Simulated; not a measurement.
Starting geometry of a relaxation: [methane]+, multiplicity 4.

```xyz
5

C      0.0453    -0.0016    -0.0262
H     -0.7417    -0.3025    -0.7192
H      0.0796     1.0603    -0.0104
H     -0.3410    -0.2776     0.9396
H      0.9577    -0.4786    -0.1837
```
Charge +1, spin multiplicity 4.

The numbers are results of frozen-core CCSD(T)/6-31G*, unrestricted as run, not measurements.

After 44 energy evaluations the energy has fallen by 221.0 kcal/mol and it ends as a complex of CH3 + H (closest contact H2···H3 2.3 Å, total charge +1). Against the intended bonding: No longer counted as bonds: C1–H2 (1.09 → 3.46 Å). The end point (C1): minimum.

Final geometry:
```xyz
5

C      0.7409     0.3285     0.4117
H     -2.0814    -0.2489    -1.4976
H     -0.1342     0.0890    -0.3382
H     -0.2401    -0.0117     0.9623
H      1.7148    -0.1569     0.4620
```

At this level the state lies 118.0 kcal/mol above the end found at multiplicity 2. At the end point <S²> of the reference = 3.76. Which piece holds the charge and spin is not read from the run. Bonds are judged by distance (1.2 times the sum of covalent radii, 1.32 for bridging hydrogen, 1.5 where pieces are held stiffly; atoms across a flat four-ring of two O, N, S or halogen bridges, and doubly bridged s-block atoms, are not joined).
